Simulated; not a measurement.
# SiH4O (built from SMILES O.[SiH2]): search for a transition state

Wanted: the transition state of a insertion of a carbenoid (form Si1–H2, Si1–O3 and break H2–O3). The guess is relaxed with those distances held, a saddle search follows, and vibrations and two downhill relaxations check it.

Program: an electronic-structure code, Gaussian basis. Level of theory: PBE0-D4, def2-SVP first, then def2-TZVP. These are calculated values, not measurements.

114 further runs of the same task are left out: 114 set aside as unsound or not needed.

## 1. Where the work starts

The guess: 6 atoms, charge 0, spin multiplicity 1.

Atoms are counted from 1 here; the program's logs count them from 0.

Bond lengths: Si1–H2 1.688 Å, Si1–H4 1.474 Å, Si1–H5 1.465 Å, H2–O3 1.157 Å, O3–H6 0.958 Å. Angles: H2–Si1–H4 113.2°, H2–Si1–H5 117.5°, H4–Si1–H5 102.0°, Si1–H2–O3 98.0°, H2–O3–H6 110.7°.

As a file:

```xyz
6
charge 0, multiplicity 1
Si   -0.62630    0.51510   -0.59330
H     1.01420    0.12000   -0.55590
O     1.06740   -0.24720    0.54050
H    -1.50750   -0.64730   -0.37910
H    -1.11840    1.45830    0.41330
H     1.17060   -1.19890    0.57450
```

Distances that are to change: Si1–H2 1.69 Å, Si1–O3 2.18 Å, H2–O3 1.16 Å.

## 2. Relaxing the guess with the reacting distances held

hold/in.yaml

```yaml
crystal:
  periodic: [false, false, false]
  atoms:
    - {symbol: Si, position_ang: [-0.626300, 0.515100, -0.593300]}
    - {symbol: H, position_ang: [1.014200, 0.120000, -0.555900]}
    - {symbol: O, position_ang: [1.067400, -0.247200, 0.540500]}
    - {symbol: H, position_ang: [-1.507500, -0.647300, -0.379100]}
    - {symbol: H, position_ang: [-1.118400, 1.458300, 0.413300]}
    - {symbol: H, position_ang: [1.170600, -1.198900, 0.574500]}
basis:
  gaussian: {orbitals: def2-SVP}
hamiltonian: {xc: pbe0, dispersion: d4}
relax: {f_tol: 0.04, max_steps: 150, escape_saddle: false, constraints: [{distance: [0, 1]}, {distance: [0, 2]}, {distance: [1, 2]}]}
```

Run with:

```sh
$ dft run in.yaml --threads 2 --pin off --events-out ev --progress --plain --max-ram 4352MiB
```

Further steps of the session: A starting Hessian; Saddle search in the small basis; Saddle search in triple zeta; Vibrations at the point found; Relaxing after a step of 0.30 Å one way along the mode; Relaxing after a step of 0.30 Å the other way along the mode.

Before running it: what results should come out? Wanted: imaginary mode; barrier from the start side; barrier from the end side; energy of the step; pairs that change; zero-point energy at the saddle.

**Answer**, as computed:

| quantity | value |
| --- | --- |
| imaginary mode | 1526i cm⁻¹ |
| barrier from the start side | 0.889 eV |
| barrier from the end side | 3.409 eV |
| energy of the step | -2.520 eV |
| pairs that change | Si1–H2 formed, Si1–O3 tightened, H2–O3 broken |
| zero-point energy at the saddle | 0.941 eV |

**Reading.** One imaginary mode, 1526i cm⁻¹, makes this a first-order saddle. Going downhill both ways gives the intended start and end. At PBE0-D4/def2-TZVP the electronic barrier is 0.889 eV, about 35 kT at 298 K, and the step runs 2.520 eV downhill. The barrier is thin enough for tunnelling; the leading (Wigner) term alone is a factor of 3.3 at 298 K. A step off the saddle overshot and began above it in energy, so the link to its end is likely but not proven. The ends are the nearest minima, not always the lowest complexes.

Time and hardware: 122 of the runs behind this (inputs of 3 to 6 atoms) took 0.1 to 26 s of wall time each (median 1.1 s), on 2 threads of Arm Neoverse V1. Of these: PBE0-D4/def2-SVP (5 runs, 6 atoms), 0.45 to 15 s each; PBE0-D4/def2-TZVP relaxation (2 runs, 3 atoms), 1.1 to 1.4 s each; PBE0-D4/def2-TZVP (2 runs, 6 atoms), 9 to 12 s each; PBE0-D4/def2-TZVP vibrational analysis (5 runs, 3 to 6 atoms), 0.95 to 26 s each. The times give a sense of scale, and aren't a controlled comparison. The hosts were shared, and the program was a development build.
